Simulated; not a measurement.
Input:

Input:
```yaml
crystal:
  periodic: [false, false, false]
  atoms:
    - {symbol: Si, position_ang: [-0.00000000, 0.00000000, -0.00000000]}
    - {symbol: F, position_ang: [0.90266225, 0.93537042, 0.87570553]}
    - {symbol: F, position_ang: [-0.88062488, -0.89967856, 0.93362490]}
    - {symbol: F, position_ang: [-0.92886782, 0.87391074, -0.91107724]}
    - {symbol: F, position_ang: [0.90683044, -0.90960260, -0.89825319]}
basis:
  gaussian:
    orbitals: def2-TZVPD
hamiltonian:
  xc: {name: PBE0}
magnetization: {spin_polarized: true, initial_magnetization: 2}
```

Question: Which total energy does the run end on?

Answer: -688.44662 Eh (PBE0/def2-TZVPD). The basis has 203 functions.

This state (charge 0, triplet) is run at the relaxed geometry of the species with charge 0 and multiplicity 1, and is a spin state other than that species' own.
